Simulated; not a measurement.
## Equilibrium lattice constant a of Hf (Im-3m, No. 229; start mp-100; high-temperature phase) at several levels of theory

No measured value is used here.

| level (code) | value (Å) |
|---|---|
| LDA | … |
| PBE | 3.549 |
| PBEsol | 3.494 |
| r²SCAN | 3.542 |

Q: Fill in the missing entries.

A: 
- LDA, value (Å): 3.446

Density-functional levels without +SOC have no spin–orbit coupling. LDA, PBE, PBEsol, r²SCAN: the relaxation could not lower the start's symmetry, so the cell can be a saddle point above a distorted one. The program's density-functional and Hartree–Fock values are scalar-relativistic unless marked +SOC, with PAW data made under PBE.

A start named mp-… is a Materials Project structure, which can be a computed phase never made.
